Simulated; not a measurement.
Relative energies of C4H8O isomers

2 of its isomers, all singlets with charge 0: A = ethyl vinyl ether `C=COCC`; B = tetrahydrofuran `C1CCOC1`.

Shapes, held fixed at every level: PBE0-D4/def2-TZVP. Flexible molecules stand in one conformer, not always the lowest. Programs: an electronic-structure code.

A:

```xyz
13

C    -1.4839   -0.0167    1.6488
C    -0.8110   -1.0005    1.0579
O     0.0797   -0.9127    0.0564
C     0.3490    0.3826   -0.4457
C     1.3653    0.2571   -1.5495
H    -2.1681   -0.2648    2.4479
H    -1.3856    1.0246    1.3753
H    -0.9348   -2.0355    1.3593
H    -0.5836    0.8295   -0.8132
H     0.7230    1.0161    0.3686
H     2.2905   -0.1847   -1.1751
H     0.9848   -0.3722   -2.3561
H     1.5951    1.2425   -1.9599
```

B:

```xyz
13

C    -0.7808    0.6385    0.3453
C    -0.1844   -0.6868    0.8022
C     0.5345   -1.1414   -0.4576
O     0.9635    0.0394   -1.1188
C     0.3251    1.1736   -0.5506
H    -1.0245    1.3148    1.1658
H    -1.6916    0.4640   -0.2346
H    -0.9288   -1.4057    1.1475
H     0.5320   -0.5215    1.6119
H     1.4073   -1.7675   -0.2537
H    -0.1428   -1.7036   -1.1148
H    -0.0465    1.8111   -1.3576
H     1.0573    1.7505    0.0301
```

Enthalpies at 298 K in kJ/mol, with harmonic thermal terms from PBE0-D4/def2-TZVP. Measured gas-phase heats of formation: A CRC Handbook of Chemistry and Physics; B CRC Handbook of Chemistry and Physics.

Q: Which isomer should be the most stable, and roughly by how much?

A: B < A in rising energy, over a span of 43 kJ/mol, by experiment. All levels agree on that. A flexible isomer may stand in a higher conformer, which biases the errors below by several kJ/mol. Absolute errors: CCSD(T)/def2-SVP 0.4; CCSD(T)/CBS estimate 1.5; CCSD/def2-TZVPP 2.0; MP2/def2-SVP 5.9; r2SCAN-D4/def2-TZVPP 6.2; HF/def2-TZVPP 9.4; B2PLYP/def2-TZVPP 11.3 kJ/mol. The CBS estimate extrapolates MP2 from def2-TZVPP and def2-QZVPP and adds CCSD(T) − MP2 in the triple-zeta set, cores frozen.

```csv
level,kind,B − A
HF/def2-TZVPP,Hartree–Fock,-33.9
r2SCAN-D4/def2-TZVPP,meta-GGA,-37.1
B2PLYP/def2-TZVPP,double hybrid,-32.0
MP2/def2-SVP,perturbation theory,-49.2
CCSD(T)/def2-SVP,coupled cluster or CI,-42.9
CCSD/def2-TZVPP,coupled cluster or CI,-45.3
CCSD(T)/CBS estimate,coupled cluster or CI,-41.8
measured,experiment,-43.3
```

Cost: 10 of the runs behind this (inputs of 13 atoms) needed 5 s to 3.5 min of wall time each (median 6.8 s), on 4 threads of Arm Neoverse V1. Among them: r2SCAN-D4/def2-TZVPP single point (2 runs), 5 to 5.5 s each; CCSD(T)/def2-SVP single point (2 runs), 6.5 to 7 s each; PBE0-D4/def2-TZVP vibrational analysis (2 runs), 2.7 to 2.8 min each; CCSD(T)/def2-TZVPP single point (2 runs), 3.4 to 3.5 min each. Launch command: `dft run in.yaml --threads 4 --pin off --events-out ev --progress --plain --max-ram 10444MiB`. Each time covers all that its run computed. The hosts were shared with other jobs. The program was a development build.
